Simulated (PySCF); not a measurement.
An unknown is described by computed data only.

Formula: C6H12.

* Couplings: largest of the computed one-bond spin–spin couplings (means over like bonds): 13C–1H +167.9, 13C–1H +164.0, 13C–1H +156.4, 13C–1H +131.7 (×6), 13C–1H +130.8 (×2), 13C–1H +129.5, 13C–13C +76.6, 13C–13C +45.5 Hz [B3LYP/pcJ-1, spin–dipole term left out]
* UV, first state: lowest singlet excitation: 7.38 eV (168 nm, f = 0.444) [TDDFT wB97X-D/def2-SVPD]
* Triplet: lowest triplet excitation (Tamm–Dancoff): 4.48 eV [TDA wB97X-D/def2-SVPD]
* 13C NMR: chemical shifts (computed TMS as zero) by class: 145.2 (1 C), 120.3 (1 C), 46.6 (1 C), 30.3 (1 C), 23.9 (2 C) ppm [GIAO B97-2/pcSseg-1]
* Dipole: 0.40 D [wB97X-D/def2-SVPD]
* Polarisability: 75.8 au [wB97X-D/def2-SVPD]
* Valence photoelectron: vertical ionisation energy: 9.49 eV [ΔSCF wB97X-D/def2-SVPD]
* 1H NMR: chemical shifts (computed TMS as zero) by class: 5.84 (1 H), 5.26 (1 H), 5.24 (1 H), 1.84 (2 H), 1.36 (1 H), 0.91 (6 H) ppm [GIAO B97-2/pcSseg-1]
* Rotational structure: rotational constants A, B, C: 6.835, 1.968, 1.696 GHz [PBE0-D3(BJ)/def2-SVP]

Electronic properties: PySCF, gas phase, density fitting. Levels stand in brackets. One conformer (not necessarily the lowest) at the PBE0-D3(BJ)/def2-SVP geometry, without solvent, vibrations or thermal averaging. NMR classes are plain means over equivalent atoms (diastereotopic ones count apart unless rotation or inversion swaps them), as if these changed places fast.

Question: What is the compound? Reason from the data.

Answer: Numbering: `[CH2:1]=[CH:2][CH2:3][CH:4]([CH3:5])[CH3:6]`. Its formula, C6H12, gives 1 degree of unsaturation: 0 rings and 1 π bond in the structure found. 6 carbons fall into 5 classes; from least to most shielded: alkene CH carbon [C2] (145.2 ppm), terminal =CH2 carbon [C1] (120.3 ppm), allylic carbon [C3] (46.6 ppm), sp3 CH carbon [C4] (30.3 ppm), methyl carbon [C5/C6] (23.9 ppm, 2 C, up to 3.0 ppm apart in this geometry). Hydrogen classes from least to most shielded: 1 H on an alkene CH carbon, C2 (5.84 ppm), 1 H on a terminal =CH2 carbon, C1 (5.26 ppm), 1 H on a terminal =CH2 carbon, C1 (5.24 ppm), 2 H on an allylic carbon, C3 (1.84 ppm, a mean of values up to 0.8 ppm apart in this geometry), 1 H on an sp3 CH carbon, C4 (1.36 ppm), 6 H on 2 methyl carbons, C5/C6 (0.91 ppm, a mean of values up to 1.0 ppm apart in this geometry). The couplings run between: +167.9 Hz, terminal =CH2 carbon [C1] and its hydrogen; +164.0 Hz, terminal =CH2 carbon [C1] and its hydrogen; +156.4 Hz, alkene CH carbon [C2] and its hydrogen; +131.7 Hz, methyl carbon [C5] and its hydrogen (with 5 like pairs); +130.8 Hz, allylic carbon [C3] and its hydrogen (with 1 like pair); +129.5 Hz, sp3 CH carbon [C4] and its hydrogen; +76.6 Hz, terminal =CH2 carbon [C1] and alkene CH carbon [C2]; +45.5 Hz, alkene CH carbon [C2] and allylic carbon [C3]. The first electron is taken from the HOMO, whose largest Löwdin shares are 0.38 on the terminal =CH2 carbon, 0.33 on the alkene CH carbon, 0.08 on the allylic carbon and 0.04 on the sp3 CH carbon. The optimised geometry has point group C1 and is an asymmetric top. Structure: 4-methyl-1-pentene (`C=CCC(C)C`). Computed isomers that give other values at the same levels: `C=CC(C)(C)C` (rotational constant A: 4.423 GHz; this holds for the one conformer computed); `CC(C)=C(C)C` (rotational constant A: 4.486 GHz; this holds for the one conformer computed); `CC(C)C1CC1` (13C chemical shifts (computed TMS as zero) by class: 37.5 (1 C), 23.9 (2 C), 20.1 (1 C), 6.3 (2 C) ppm). The assignments are read from this structure; whether some other isomer fits the data as well wasn't checked.

Shape of the structure used: `[CH2:1]=[CH:2][CH2:3][CH:4]([CH3:5])[CH3:6]`: C1–C2–C3–C4 -122°, C2–C3–C4–C5 62°.

Wall-clock times with 18 atoms in the input: B97-2/pcSseg-1 NMR shielding (2 runs), 15 to 16 s each; PBE0-D3(BJ)/def2-SVP geometry optimisation (3 runs), 62 to 64 s each; TDDFT wB97X-D/def2-SVPD, 74 s; B3LYP/pcJ-1 indirect spin-spin coupling, 92 s. They ran on one thread of Arm Neoverse V1 (where recorded). The times give a sense of scale, and aren't a controlled comparison. Some hosts were shared with other jobs.
